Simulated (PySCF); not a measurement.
Choosing a molecule for a target property.

Each SMILES stands for a single optimised conformer of the isolated species, non-relativistic unless stated. Electronic properties by PySCF.

Dipoles, sizes and rotational constants follow the conformer. The torsions of the flexible species, by atom-mapped SMILES:
- `[CH3:1][S:2](=[O:3])(=[O:4])[C:5]1=[CH:6][CH2:7]1`: C1–S2–C5–C6 -155°
- `[CH3:1][O:2][C:3]([CH3:4])=[O:5]`: C1–O2–C3–C4 179°
- `[O:1]=[C:2]([F:3])[C@@H:4]1[CH2:5][C@H:6]1[C:7]([F:8])([F:9])[F:10]`: O1–C2–C4–C5 37°, C5–C6–C7–F8 32°
- `[CH3:1][NH:2][C:3]([CH3:4])([CH3:5])[CH3:6]`: C1–N2–C3–C4 -62°
- `[CH3:1][C@@H:2]([SiH3:3])[NH:4][SiH2:5][F:6]`: C1–C2–N4–Si5 128°, C2–N4–Si5–F6 -177°
- `[CH3:1][CH2:2][C:3](=[O:4])[OH:5]`: C1–C2–C3–O4 0°, H–O5–C3–C2 180°

The conformers of `O=S1(=O)C=CCC1` aren't listed.

(1) Wanted: HOMO–LUMO gap between 9.5 eV and 11 eV (CAM-B3LYP/def2-SVPD) and lowest singlet excitation below 5.9 eV (TDDFT CAM-B3LYP/def2-SVPD), at GFN2-xTB geometries. Which candidate meets both?
A. `O=S1(C=CCC1)=O`
B. `C(F)(F)(F)[C@H]1[C@@H](C1)C(=O)F`
C. `CS(=O)(=O)C1=CC1`
D. `COC(C)=O`
E. `C#CC#N`

(2) Wanted: HOMO energy above -8.4 eV (CAM-B3LYP/def2-SVPD) and lowest triplet excitation (Tamm–Dancoff) above 5.6 eV (TDA CAM-B3LYP/def2-SVPD), at GFN2-xTB geometries. Which candidate meets both?
A. `Fc1ccccc1F`
B. `CS(=O)(=O)C1=CC1`
C. `COC(C)=O`
D. `CNC(C)(C)C`
E. `C#CC#N`
F. `C[C@@H]([SiH3])N[SiH2]F`

(3) Wanted: dipole moment between 1.9 D and 4.3 D (CAM-B3LYP/def2-SVPD) and smallest rotational constant below 1.5 GHz (GFN2-xTB), at GFN2-xTB geometries. Which candidate meets both?
A. `CS(=O)(=O)C1=CC1`
B. `COC(C)=O`
C. `c1ccc(c(c1)F)F`
D. `CNC(C)(C)C`
E. `C#CC#N`
F. `CCC(=O)O`

(4) Wanted: static isotropic polarisability between 64 au and 80 au (CAM-B3LYP/def2-SVPD) and electronic spatial extent ⟨r²⟩ about the centre of nuclear charge above 830 bohr² (CAM-B3LYP/def2-SVPD), at GFN2-xTB geometries. Which candidate meets both?
A. `COC(C)=O`
B. `Fc1ccccc1F`
C. `C[C@@H]([SiH3])N[SiH2]F`
D. `C#CC#N`
E. `CS(=O)(=O)C1=CC1`
F. `O=C(F)[C@@H]1C[C@H]1C(F)(F)F`

## Answers

(1) E. Computed values:
```
                         species  HOMO–LUMO gap  lowest singlet excitation
                CS(=O)(=O)C1=CC1        9.22 eV                    5.84 eV
                  O=S1(C=CCC1)=O        9.78 eV                    6.44 eV
                          C#CC#N        9.91 eV                    5.27 eV
                        COC(C)=O       10.81 eV                    5.99 eV
C(F)(F)(F)[C@H]1[C@@H](C1)C(=O)F       11.12 eV                    6.10 eV
```

(2) D. Computed values:
| species | HOMO energy | lowest triplet excitation (Tamm–Dancoff) |
| --- | --- | --- |
| C#CC#N | -10.39 eV | 4.27 eV |
| COC(C)=O | -9.59 eV | 5.48 eV |
| CS(=O)(=O)C1=CC1 | -9.36 eV | 3.78 eV |
| Fc1ccccc1F | -8.71 eV | 4.16 eV |
| C[C@@H]([SiH3])N[SiH2]F | -8.09 eV | 5.35 eV |
| CNC(C)(C)C | -7.69 eV | 5.75 eV |

(3) C. Computed values:
| species | dipole moment | smallest rotational constant |
| --- | --- | --- |
| CNC(C)(C)C | 0.91 D | 2.636 GHz |
| CCC(=O)O | 1.73 D | 2.903 GHz |
| COC(C)=O | 1.97 D | 3.092 GHz |
| c1ccc(c(c1)F)F | 2.83 D | 1.326 GHz |
| C#CC#N | 3.90 D | 4.614 GHz |
| CS(=O)(=O)C1=CC1 | 4.62 D | 1.620 GHz |

(4) E. Computed values:
| species | static isotropic polarisability | electronic spatial extent ⟨r²⟩ about the centre of nuclear charge |
| --- | --- | --- |
| C#CC#N | 38.5 au | 260 bohr² |
| COC(C)=O | 44.9 au | 428 bohr² |
| O=C(F)[C@@H]1C[C@H]1C(F)(F)F | 61.9 au | 1572 bohr² |
| Fc1ccccc1F | 67.0 au | 821 bohr² |
| CS(=O)(=O)C1=CC1 | 71.8 au | 845 bohr² |
| C[C@@H]([SiH3])N[SiH2]F | 84.6 au | 1275 bohr² |

Run times: 9 timed runs behind this (TDDFT CAM-B3LYP/def2-SVPD; inputs of 5 to 19 atoms) took 3.5 to 76 s of wall time each (median 38 s), on one thread of Arm Neoverse V1 (where recorded). Some hosts were shared, so the times are rough.
